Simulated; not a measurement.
Cohesive energy (eV/atom) of 40 elemental metals, computed with PBE (plane waves, PAW) and with LDA (plane waves, PAW). The set holds measured phases with no doubt noted on the run or the magnetic state but for the caveats below. 4 more of the class have both values but aren't in it, for one of these reasons: built or high-temperature cells, doubts on the run or the magnetic state, unlike cells, values of zero, layered or molecular crystals. Solids without a value at one level (not run, failed, or a magnetic order lost), or held back for tests, aren't counted.

Every twentieth of the way through the set, in order of the shift (worked out from unrounded values):

```csv
solid,PBE,LDA,shift (eV/atom)
bcc K,0.87,1.02,+0.15
bcc Cs,0.71,0.87,+0.16
bcc Li,1.61,1.80,+0.20
fcc Sr,1.61,1.89,+0.27
bcc Ba,1.88,2.24,+0.36
fcc Al,3.43,4.00,+0.57
body-centred tetragonal In,2.32,3.08,+0.76
hcp Zn,1.11,1.88,+0.77
hcp Lu,4.17,4.96,+0.78
α-phase Ga,2.63,3.44,+0.82
white tin (β-Sn),3.13,3.97,+0.84
fcc Cu,3.52,4.56,+1.04
hcp Hf,6.41,7.53,+1.12
hcp Zr,6.20,7.41,+1.21
fcc Ni,4.76,6.09,+1.33
bcc Ta,8.13,9.58,+1.45
hcp Co,5.02,6.67,+1.65
bcc Mo,6.31,8.10,+1.79
fcc Rh,5.73,7.60,+1.87
hcp Os,8.41,10.31,+1.90
hcp Ru,6.76,8.78,+2.03
```

The shift from PBE to LDA has a median of +0.83 eV/atom, and eight in ten lie between +0.19 eV/atom and +1.87 eV/atom; LDA is the larger in 40 of 40.

The program's runs of these crystals have no spin polarisation, but for bcc Fe, hcp Co, fcc Ni.

Density-functional runs with spin start from parallel moments for bcc Fe, parallel moments for hcp Co, parallel moments for fcc Ni.

Spin–orbit coupling is left out, also for the solids with elements from indium on (bcc Ta, body-centred tetragonal In, hcp Os, bcc Ba, white tin (β-Sn), bcc W, hcp Tl, fcc Ir, hcp Re, bcc Cs and 4 more); its size isn't shown.

Free atoms are spin-polarised, in the lowest state found; at levels without +SOC their spin–orbit coupling is left out. Each level is taken at its own relaxed cell. Caveats: the cell is over a tenth larger than the published one (another phase or state, or a fault of the published cell, is possible) (PBE: hcp Tl). The program's density-functional and Hartree–Fock values are scalar-relativistic unless marked +SOC, with PAW data made under PBE.
